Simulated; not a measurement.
The input, for the program:

```yaml
crystal:
  periodic: [false, false, false]
  atoms:
    - {symbol: Be, position_ang: [0.000000, 0.000000, 0.332467]}
    - {symbol: Na, position_ang: [0.000000, 0.000000, -2.344933]}
    - {symbol: H, position_ang: [0.000000, 0.000000, 2.012467]}
basis:
  gaussian: {orbitals: def2-SVP}
magnetization: {spin_polarized: false}
hamiltonian: {xc: {name: PBE0}}
correlation: {method: ccsdt_q_b, electrons: outside_noble_gas, diis_vectors: 12}
accuracy: high
output: {forces: true}
```

```sh
$ dft run in.yaml --threads 1 --pin off --events-out ev --progress --plain --max-ram 2393MiB
```

Output:

```
534 factors; integrals over basis functions are off by at most 5.2e-9 eV
mean field evaluation 1: about -4825.5131 eV, gradient 8.9e0 eV
mean field evaluation 2: about -4825.5096 eV, gradient 8.9e0 eV
mean field evaluation 4: about -4826.1895 eV, gradient 5.8e-1 eV
mean field evaluation 8: about -4826.1931 eV, gradient 1.8e-3 eV
mean field evaluation 16: about -4826.1931 eV, gradient 9.7e-8 eV
mean field -4826.19305398 eV, -177.3593234228 hartree, gradient 9.7e-8 eV, S^2 0.000000; 0 other end points of the search recorded, 0 dependent functions left out
6 core orbitals not correlated: weight in the atoms' cores, before any rotation towards them, 1.000 or more for the frozen orbitals, at most 0.000 for the correlated occupied ones
reference -4814.41527219 eV, -176.9264979251 hartree; 2, 2 occupied and 21, 21 virtual orbitals, 534 factors
second order -1.14536916 eV of doubles, -0.04154752 eV of singles
cycle   1  -1.49094890 eV  change   -3.0e-1 eV  update   6.9e-2
cycle   2  -1.69611426 eV  change   -2.1e-1 eV  update   3.4e-2
cycle   3  -1.71207976 eV  change   -1.6e-2 eV  update   1.1e-2
cycle   4  -1.71507940 eV  change   -3.0e-3 eV  update   5.0e-3
cycle   5  -1.71626368 eV  change   -1.2e-3 eV  update   2.2e-3
cycle   6  -1.71647940 eV  change   -2.2e-4 eV  update   1.0e-3
cycle   7  -1.71639676 eV  change    8.3e-5 eV  update   4.1e-4
cycle   8  -1.71652937 eV  change   -1.3e-4 eV  update   2.0e-4
cycle   9  -1.71663146 eV  change   -1.0e-4 eV  update   8.5e-5
cycle  10  -1.71659927 eV  change    3.2e-5 eV  update   3.7e-5
cycle  11  -1.71657749 eV  change    2.2e-5 eV  update   1.7e-5
cycle  12  -1.71658494 eV  change   -7.4e-6 eV  update   5.7e-6
cycle  13  -1.71658679 eV  change   -1.8e-6 eV  update   2.0e-6
cycle  14  -1.71658580 eV  change    9.8e-7 eV  update   7.2e-7
cycle  15  -1.71658579 eV  change    7.4e-9 eV  update   2.8e-7
cycle  16  -1.71658579 eV  change    9.0e-9 eV  update   1.2e-7
cycle  17  -1.71658581 eV  change   -2.8e-8 eV  update   5.8e-8
cycle  18  -1.71658584 eV  change   -2.8e-8 eV  update   2.2e-8
cycle  19  -1.71658586 eV  change   -1.7e-8 eV  update   2.3e-8
cycle  20  -1.71658587 eV  change   -1.1e-8 eV  update   9.5e-9
cycle  21  -1.71658587 eV  change    4.3e-9 eV  update   4.8e-9
cycle  22  -1.71658586 eV  change   7.7e-10 eV  update   1.6e-9
cycle  23  -1.71658586 eV  change   2.0e-10 eV  update  8.7e-10
cycle  24  -1.71658586 eV  change  -4.5e-11 eV  update  3.5e-10
perturbative correction -0.00092869 eV, -0.0000341286 hartree
the calculation of the forces begins
Total energy: -4816.13278674 eV, -176.9896154207 hartree
Atom 0 at     0.000000     0.000000     0.332467 Å, force    -0.000000    -0.000000     2.256600 eV/Å
Atom 1 at     0.000000     0.000000    -2.344933 Å, force     0.000000     0.000000    -0.125600 eV/Å
Atom 2 at     0.000000     0.000000     2.012467 Å, force    -0.000000    -0.000000    -2.131000 eV/Å
Dipole moment:    -0.000000     0.000000    -1.396986 e Å
```

Forces (eV/Å):
```
Be   0.000  0.000  2.257
Na   0.000  0.000 -0.126
H    0.000  0.000 -2.131
```

Ran on 1 thread of Intel Xeon, shared host: 4.4 s wall, 0.17 GiB peak host memory.
